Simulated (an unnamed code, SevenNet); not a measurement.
Lattice constant a (Å) of 21 elemental metals, computed with the machine-learned potential SevenNet-l3i5 (trained on PBE and PBE+U data) and with PBE (plane waves, PAW; the unnamed code). The set holds measured phases with no doubt noted on the run or the magnetic state but for the caveats below. 20 more of the class have both values but aren't in it, for one of these reasons: built or high-temperature cells, doubts on the run or the magnetic state, unlike cells, values of zero, layered or molecular crystals, cells that aren't cubic. Solids without a value at one level (not run, failed, or a magnetic order lost), or held back for tests, aren't counted.

All rows, in order of the shift (worked out from unrounded values):

| solid | SevenNet-l3i5 | PBE | shift (%) |
|---|---|---|---|
| bcc Ba | 5.058 | 5.021 | -0.73 |
| fcc Rh | 3.848 | 3.830 | -0.46 |
| fcc Ag | 4.165 | 4.147 | -0.43 |
| bcc Fe | 2.843 | 2.831 | -0.41 |
| bcc Mo | 3.171 | 3.161 | -0.34 |
| bcc Nb | 3.321 | 3.310 | -0.32 |
| fcc Pd | 3.955 | 3.943 | -0.29 |
| fcc Au | 4.170 | 4.158 | -0.29 |
| fcc Pt | 3.977 | 3.970 | -0.17 |
| bcc W | 3.189 | 3.184 | -0.17 |
| fcc Ir | 3.876 | 3.871 | -0.14 |
| bcc Ta | 3.322 | 3.319 | -0.08 |
| fcc Ca | 5.529 | 5.526 | -0.05 |
| bcc V | 2.997 | 2.997 | 0.00 |
| fcc Sr | 6.029 | 6.030 | +0.01 |
| fcc Pb | 5.039 | 5.040 | +0.03 |
| fcc Al | 4.038 | 4.040 | +0.03 |
| fcc Ni | 3.512 | 3.519 | +0.19 |
| bcc Na | 4.188 | 4.197 | +0.22 |
| bcc Li | 3.426 | 3.435 | +0.24 |
| fcc Cu | 3.613 | 3.629 | +0.45 |

The shift from SevenNet-l3i5 to PBE has a median of -0.14 %, and eight in ten lie between -0.43 % and +0.22 %; PBE is the larger in 7 of 21.

The unnamed code's runs of these crystals have no spin polarisation, but for bcc Fe, fcc Ni.

Density-functional runs with spin start from parallel moments for bcc Fe, parallel moments for fcc Ni.

Spin–orbit coupling is left out, also for the solids with elements from indium on (bcc Ta, fcc Pt, bcc Ba, bcc W, fcc Ir, fcc Pb, fcc Au); its size isn't shown.

The unnamed code's density-functional and Hartree–Fock values are scalar-relativistic unless marked +SOC, with PAW data made under PBE.
